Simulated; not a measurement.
System: CHO (charge 0, doublet). It need not be the lowest isomer of its formula. 
Coordinates optimised at B3LYP-D3(BJ)/def2-TZVP:
SMILES: [CH-]=[O+]
```xyz
3

C     -0.0184    -0.0146    -0.5854
O      0.1390     0.0411     0.5745
H     -1.0012    -0.2411    -1.0837
```
Charge 0, spin multiplicity 2.

Basis-set convergence of Hartree-Fock and CCSD(T) correlation energies (hartree) with the program. Valence correlation only, unless marked. UHF or UKS for open shells. No spin-orbit coupling. Non-relativistic.

| basis | functions | E(HF) | E(corr, CCSD(T)) |
|---|---|---|---|
| def2-SVP | 33 | -113.15916 | -0.31581 |
| def2-TZVPP | 76 | -113.29831 | -0.38954 |
| def2-QZVPP | 144 | -113.30348 | -0.41478 |

Extrapolating the two largest sets (X = 3 and 4) as X^-3: E(corr) = (64·(-0.41478) - 27·(-0.38954))/37 = -0.4332 Eh, an estimate of the basis-set limit. The largest set recovers 95.7 % of it, the smallest 72.9 %.
